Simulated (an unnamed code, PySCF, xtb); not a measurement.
System: H2Si, triplet (an excited state: the ground state is a singlet): symmetric bend, bond length relaxed. Scanned: H-Si-H angle. Other coordinates (Si-H bond length) were minimised at PBE0/def2-TZVP.

CAM-B3LYP = PySCF with unrestricted CAM-B3LYP/def2-TZVP; GFN1-xTB (xtb); MP2/aug-cc-pVQZ = MP2 on UHF/aug-cc-pVQZ, frozen core (unnamed code).

Energies in kcal/mol, each method relative to its own lowest point.

```json
[
 {"a / °": "180", "CAM-B3LYP": "24.7", "GFN1-xTB": "___", "MP2/aug-cc-pVQZ": "26.5"},
 {"a / °": "169.60", "CAM-B3LYP": "21.7", "GFN1-xTB": "16.9", "MP2/aug-cc-pVQZ": "22.8"},
 {"a / °": "161.60", "CAM-B3LYP": "16.8", "GFN1-xTB": "___", "MP2/aug-cc-pVQZ": "17.5"},
 {"a / °": "153.60", "CAM-B3LYP": "11.7", "GFN1-xTB": "9.6", "MP2/aug-cc-pVQZ": "12.1"},
 {"a / °": "145.60", "CAM-B3LYP": "7.2", "GFN1-xTB": "6.7", "MP2/aug-cc-pVQZ": "7.5"},
 {"a / °": "137.60", "CAM-B3LYP": "3.7", "GFN1-xTB": "4.2", "MP2/aug-cc-pVQZ": "3.8"},
 {"a / °": "129.60", "CAM-B3LYP": "1.2", "GFN1-xTB": "2.2", "MP2/aug-cc-pVQZ": "1.3"},
 {"a / °": "121.60", "CAM-B3LYP": "0.0", "GFN1-xTB": "___", "MP2/aug-cc-pVQZ": "0.0"},
 {"a / °": "113.60", "CAM-B3LYP": "0.2", "GFN1-xTB": "0.0", "MP2/aug-cc-pVQZ": "___"},
 {"a / °": "105.60", "CAM-B3LYP": "1.8", "GFN1-xTB": "0.2", "MP2/aug-cc-pVQZ": "1.8"},
 {"a / °": "97.60", "CAM-B3LYP": "5.1", "GFN1-xTB": "1.5", "MP2/aug-cc-pVQZ": "5.1"},
 {"a / °": "89.60", "CAM-B3LYP": "10.1", "GFN1-xTB": "___", "MP2/aug-cc-pVQZ": "10.2"},
 {"a / °": "81.60", "CAM-B3LYP": "17.2", "GFN1-xTB": "9.3", "MP2/aug-cc-pVQZ": "17.2"},
 {"a / °": "73.60", "CAM-B3LYP": "26.5", "GFN1-xTB": "16.9", "MP2/aug-cc-pVQZ": "26.5"},
 {"a / °": "65.60", "CAM-B3LYP": "38.3", "GFN1-xTB": "28.2", "MP2/aug-cc-pVQZ": "38.0"}
]
```

Problem. Fill in the missing entries.

Solution. 
- 180, GFN1-xTB: 20.3
- 161.60, GFN1-xTB: 13.0
- 121.60, GFN1-xTB: 0.7
- 113.60, MP2/aug-cc-pVQZ: 0.1
- 89.60, GFN1-xTB: 4.4

The scan ran from 180.0 to 60.0; the 60.0° point is left out because the relaxed Si-H bond length jumps there.
